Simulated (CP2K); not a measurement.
**AlO (oxoaluminum): GFN1-xTB**

Aim: the vertical ionisation energy of AlO (oxoaluminum) at GFN1-xTB, from 2 runs. 

The calculation is run with CP2K 2026.2.

3 further runs of the same task are left out: 1 that didn't finish, 2 set aside as unsound or not needed.

## 1. Starting point

AlO has 2 atoms, charge 0, and is taken as a doublet. As SMILES, `[O]=[Al]`. The shape comes from GFN2-xTB, which is rough for such elements, and wasn't checked as a minimum.

Bond lengths: O1–Al2 1.570 Å.

## 2. Energy and gradient at GFN1-xTB

Contents of molecule.inp:

```
&global
 project_name molecule
 run_type ENERGY_FORCE
 print_level MEDIUM
&end global

&force_eval
 method QS
 &dft
  charge 0
  multiplicity 2
  uks T
  &qs
   method XTB
   eps_default 1.0E-10
   &xtb
    gfn_type TBLITE
    &tblite
     method GFN1
    &end tblite
    check_atomic_charges F
   &end xtb
  &end qs
  &poisson
   periodic NONE
   poisson_solver ANALYTIC
  &end poisson
  &scf
   scf_guess ATOMIC
   eps_scf 1.0E-07
   max_scf 150
   added_mos 8
   &diagonalization
    algorithm STANDARD
   &end diagonalization
   &mixing
    method DIRECT_P_MIXING
    alpha 0.4
   &end mixing
  &end scf
  &print
   &moments
    periodic F
    reference COM
    max_moment 1
   &end moments
   &mo ON
    energies T
    occupation_numbers T
    ndigits 6
    &each
     qs_scf 0
    &end each
    add_last NUMERIC
   &end mo
   &hirshfeld OFF
   &end hirshfeld
  &end print
 &end dft
 &subsys
  &cell
   abc [angstrom] 12 12 13.6
   periodic NONE
  &end cell
  &coord
   UNIT bohr
   O      0.0000000     0.0000000     0.0000000
   Al     0.0000000     0.0000000     2.9669645
  &end coord
  &topology
   &center_coordinates
   &end center_coordinates
  &end topology
 &end subsys
 &print
  &forces ON
  &end forces
 &end print
&end force_eval
```

Command:

```
$ OMP_NUM_THREADS=1 cp2k.psmp -i molecule.inp -o molecule.out
```

Log:

```text
CP2K| version string:                                       CP2K version 2026.2
[...]
 GLOBAL| Method name                                                        CP2K
[...]
 GLOBAL| Run type                                                   ENERGY_FORCE
[...]
                             - Atoms:                                          2
[...]
                             - Spherical basis functions:                     13
[...]
 Number of electrons:                                                          5
[...]
  *** SCF run converged in    30 steps ***
[...]
  Fermi energy:                                                -0.41628237042093
[...]
 TB_DIPOLE| Moment [Debye]          0.00000000       0.00000000       3.88610894
 TB_DIPOLE| Derivative [a.u.]       0.00000000       0.00000000       0.00000000
[...]
 ENERGY| Total FORCE_EVAL ( QS ) energy [hartree]             -5.979475683887636
 FORCES| Atomic forces [hartree/bohr]
 FORCES|   Atom     x               y               z               |f|
 FORCES|      1 -1.87203312E-17  1.02588861E-16 -2.60081696E-02   2.60081696E-02
 FORCES|      2  1.87203312E-17 -1.02588861E-16  2.60081696E-02   2.60081696E-02
 FORCES| Sum     0.00000000E+00  0.00000000E+00  0.00000000E+00
 FORCES| Total atomic force                                       0.00000000E+00
[...]
```

It took 1.2 s on 1 thread of AMD EPYC 7R43 (Zen 3), shared host; peak memory 0.19 GiB.

## 3. The singlet cation

Contents of run.inp:

```
&GLOBAL
    PROJECT run
    RUN_TYPE ENERGY_FORCE
    PRINT_LEVEL MEDIUM
&END GLOBAL

&FORCE_EVAL
    METHOD Quickstep
    &DFT
        CHARGE 1
        MULTIPLICITY 1
        &QS
            METHOD XTB
            EPS_DEFAULT 1.0E-10
            &XTB
                GFN_TYPE TBLITE
                &TBLITE
                    METHOD GFN1
                &END TBLITE
                CHECK_ATOMIC_CHARGES F
            &END XTB
        &END QS
        &POISSON
            PERIODIC NONE
            POISSON_SOLVER ANALYTIC
        &END POISSON
        &SCF
            SCF_GUESS ATOMIC
            EPS_SCF 1.0E-07
            MAX_SCF 150
            ADDED_MOS 4
            &DIAGONALIZATION
                ALGORITHM STANDARD
            &END DIAGONALIZATION
            &MIXING
                METHOD DIRECT_P_MIXING
                ALPHA 0.4
            &END MIXING
        &END SCF
        &PRINT
            &MOMENTS
                PERIODIC F
                REFERENCE COM
                MAX_MOMENT 1
            &END MOMENTS
            &MO ON
                ENERGIES T
                OCCUPATION_NUMBERS T
                NDIGITS 6
                &EACH
                    QS_SCF 0
                &END EACH
                ADD_LAST NUMERIC
            &END MO
            &HIRSHFELD OFF
            &END HIRSHFELD
        &END PRINT
    &END DFT
    &SUBSYS
        &CELL
            ABC [angstrom] 12 12 13.6
            PERIODIC NONE
        &END CELL
        &COORD
            UNIT bohr
            O      0.0000000     0.0000000     0.0000000
            Al     0.0000000     0.0000000     2.9669645
        &END COORD
        &TOPOLOGY
            &CENTER_COORDINATES
            &END CENTER_COORDINATES
        &END TOPOLOGY
    &END SUBSYS
    &PRINT
        &FORCES ON
        &END FORCES
    &END PRINT
&END FORCE_EVAL
```

Command:

```
$ OMP_NUM_THREADS=1 cp2k.psmp -i run.inp > run.out 2>&1
```

Log:

```text
CP2K| version string:                                       CP2K version 2026.2
[...]
 GLOBAL| Method name                                                        CP2K
[...]
 GLOBAL| Run type                                                   ENERGY_FORCE
[...]
                             - Atoms:                                          2
[...]
                             - Spherical basis functions:                     13
[...]
 Number of electrons:                                                          8
[...]
  *** SCF run converged in    30 steps ***
[...]
  Fermi energy:                                                -0.81112945363981
[...]
 TB_DIPOLE| Moment [Debye]         -0.00000000      -0.00000000       4.04029614
 TB_DIPOLE| Derivative [a.u.]       0.00000000       0.00000000       0.00000000
[...]
 ENERGY| Total FORCE_EVAL ( QS ) energy [hartree]             -5.382631881227248
 FORCES| Atomic forces [hartree/bohr]
 FORCES|   Atom     x               y               z               |f|
 FORCES|      1 -1.39569061E-17 -3.35647004E-17  2.20265687E-02   2.20265687E-02
 FORCES|      2  1.39569061E-17  3.35647004E-17 -2.20265687E-02   2.20265687E-02
 FORCES| Sum     0.00000000E+00  0.00000000E+00  0.00000000E+00
 FORCES| Total atomic force                                       0.00000000E+00
[...]
```

It took 1.1 s on 1 thread of AMD EPYC 7R43 (Zen 3), shared host; peak memory 0.19 GiB.

## 4. Outcome

At GFN1-xTB:

```
                                              quantity        value
                             doublet AlO: total energy  -5.97948 Eh
doublet AlO: dipole moment (from atomic charges alone)       3.89 D
       doublet AlO: HOMO energy (highest over α and β)    -11.62 eV
        doublet AlO: LUMO energy (lowest over α and β)    -11.04 eV
                 doublet AlO: largest force on an atom   1.337 eV/Å
                          singlet cation: total energy  -5.38263 Eh
                           singlet cation: HOMO energy    -23.31 eV
                           singlet cation: LUMO energy    -21.16 eV
                         singlet cation: HOMO–LUMO gap      2.15 eV
              singlet cation: largest force on an atom   1.133 eV/Å
    vertical ionisation energy (to the singlet cation)    16.241 eV
```

**Reading.** The vertical ionisation energy comes to 16.24 eV (1567 kJ/mol). The largest force (doublet AlO) is 1.34 eV/Å: the shape isn't a stationary point for this species at this level. Only the singlet of the ionised species was computed; a triplet could lie lower. xTB total energies overstate such differences by several eV unless an empirical shift is taken off; none is applied here. The dipole (doublet AlO) comes from point charges on the atoms alone, without atomic dipoles, so it is partial.
